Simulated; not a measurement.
Program: an electronic-structure code.

Input:

```yaml
crystal:
  periodic: [false, false, false]
  atoms:
    - { symbol: Al, position_ang: [-0.222989, -0.479652, -0.282081] }
    - { symbol: H, position_ang: [-0.29259, -0.862117, 1.321963] }
    - { symbol: "N", position_ang: [1.346503, 0.198952, -0.554016] }
    - { symbol: H, position_ang: [1.614901, 0.705393, -1.37905] }
    - { symbol: H, position_ang: [1.896128, 0.019455, 0.284768] }
    - { symbol: O, position_ang: [-1.397061, -0.803266, -1.28326] }
    - { symbol: H, position_ang: [-1.728711, -1.661918, -0.970724] }
basis:
  gaussian: { orbitals: def2-SVP }
hamiltonian:
  xc: lda
md:
  timestep: 0.25
  n_steps: 25
  ensemble: nvt_langevin
  temperature: 100000.0
  initial_velocities: maxwell_boltzmann
  seed: 51264
  friction: 0.01
```

Run as:

```bash
$ dft run input.yaml --threads 1 --pin off --max-ram 2048MiB --backend cpu --events-out ev --progress --plain --runs-dir out
```

**Question.** What happens when this is run, and what is wrong with the input?

**Answer.** The starting temperature is far beyond what bonds survive. The program accepted the input, but its numbers aren't properties of this system. The run went to its last step.

```
md step     0: t =     0.00 fs  T = 85714.3 K  F+E_penalty+E_count = -10139.29499434 eV  E_kin = 77.555999 eV  (25 SCF iters)
md step     1: t =     0.25 fs  T = 90900.1 K  F+E_penalty+E_count = -10139.43506878 eV  E_kin = 82.248259 eV  (27 SCF iters)
md step     2: t =     0.50 fs  T = 93567.2 K  F+E_penalty+E_count = -10139.18591067 eV  E_kin = 84.661462 eV  (27 SCF iters)
md step     3: t =     0.75 fs  T = 96373.3 K  F+E_penalty+E_count = -10138.61349528 eV  E_kin = 87.200456 eV  (27 SCF iters)
md step     4: t =     1.00 fs  T = 95443.0 K  F+E_penalty+E_count = -10137.64763089 eV  E_kin = 86.358703 eV  (27 SCF iters)
md step     5: t =     1.25 fs  T = 91804.6 K  F+E_penalty+E_count = -10136.27368492 eV  E_kin = 83.066640 eV  (28 SCF iters)
md step     6: t =     1.50 fs  T = 89374.2 K  F+E_penalty+E_count = -10134.61810304 eV  E_kin = 80.867606 eV  (28 SCF iters)
md step     7: t =     1.75 fs  T = 86569.8 K  F+E_penalty+E_count = -10132.86579708 eV  E_kin = 78.330061 eV  (29 SCF iters)
md step     8: t =     2.00 fs  T = 88474.9 K  F+E_penalty+E_count = -10131.11815438 eV  E_kin = 80.053842 eV  (32 SCF iters)
md step     9: t =     2.25 fs  T = 85753.0 K  F+E_penalty+E_count = -10129.46701311 eV  E_kin = 77.590991 eV  (40 SCF iters)
md step    10: t =     2.50 fs  T = 79659.1 K  F+E_penalty+E_count = -10127.99641714 eV  E_kin = 72.077189 eV  (43 SCF iters)
md step    11: t =     2.75 fs  T = 78325.4 K  F+E_penalty+E_count = -10126.68427693 eV  E_kin = 70.870411 eV  (44 SCF iters)
md step    12: t =     3.00 fs  T = 73895.0 K  F+E_penalty+E_count = -10125.51883073 eV  E_kin = 66.861672 eV  (39 SCF iters)
md step    13: t =     3.25 fs  T = 71549.3 K  F+E_penalty+E_count = -10124.45751225 eV  E_kin = 64.739247 eV  (38 SCF iters)
md step    14: t =     3.50 fs  T = 71060.2 K  F+E_penalty+E_count = -10123.46956504 eV  E_kin = 64.296680 eV  (42 SCF iters)
md step    15: t =     3.75 fs  T = 69299.0 K  F+E_penalty+E_count = -10122.56024810 eV  E_kin = 62.703105 eV  (303 SCF iters)
md step    16: t =     4.00 fs  T = 62565.7 K  F+E_penalty+E_count = -10121.78002863 eV  E_kin = 56.610723 eV  (92 SCF iters)
md step    17: t =     4.25 fs  T = 62895.5 K  F+E_penalty+E_count = -10121.10745180 eV  E_kin = 56.909113 eV  (98 SCF iters)
md step    18: t =     4.50 fs  T = 60610.9 K  F+E_penalty+E_count = -10120.46729815 eV  E_kin = 54.841978 eV  (178 SCF iters)
md step    19: t =     4.75 fs  T = 63601.6 K  F+E_penalty+E_count = -10119.85766713 eV  E_kin = 57.548005 eV  (99 SCF iters)
md step    20: t =     5.00 fs  T = 63359.5 K  F+E_penalty+E_count = -10119.27506106 eV  E_kin = 57.328973 eV  (98 SCF iters)
md step    21: t =     5.25 fs  T = 66941.6 K  F+E_penalty+E_count = -10118.72727392 eV  E_kin = 60.570114 eV  (103 SCF iters)
md step    22: t =     5.50 fs  T = 62813.1 K  F+E_penalty+E_count = -10118.22817923 eV  E_kin = 56.834550 eV  (103 SCF iters)
md step    23: t =     5.75 fs  T = 63819.5 K  F+E_penalty+E_count = -10117.81304966 eV  E_kin = 57.745125 eV  (94 SCF iters)
md step    24: t =     6.00 fs  T = 65254.3 K  F+E_penalty+E_count = -10117.51114757 eV  E_kin = 59.043402 eV  (102 SCF iters)
md step    25: t =     6.25 fs  T = 69929.9 K  F+E_penalty+E_count = -10117.30219619 eV  E_kin = 63.273985 eV  (637 SCF iters)
Total energy: -10117.30224728 eV, -371.8039998336 hartree
Atom 0 at     0.215466    -0.487764    -0.485310 Å, force   -20.709649    -8.123646    -6.735286 eV/Å
Atom 1 at    -0.170890    -3.172327     0.369651 Å, force     0.060796     0.974785    -0.335986 eV/Å
Atom 2 at     1.471779     0.008601    -0.057549 Å, force    16.225283    11.193519     5.071002 eV/Å
Atom 3 at     0.961889     1.428250    -0.388556 Å, force     1.557704    -3.984905     0.884756 eV/Å
Atom 4 at     3.439480     3.362370    -0.168471 Å, force    -0.127767    -0.160160    -0.004069 eV/Å
Atom 5 at    -2.127308    -0.554066    -1.228262 Å, force     2.212951    -0.480736     0.504628 eV/Å
Atom 6 at    -3.716728    -2.025050    -2.933333 Å, force     0.780682     0.581143     0.614955 eV/Å
Dipole moment:    -0.177162     0.080879    -0.298202 e Å
```

Timing: the LDA/def2-SVP dynamics run behind this (7 atoms in its input) took 23 s of wall time on one thread of Intel Xeon Platinum 8488C (Sapphire Rapids), with a peak memory of 0.13 GiB. The host was shared, so the time is rough. The program was a development build.
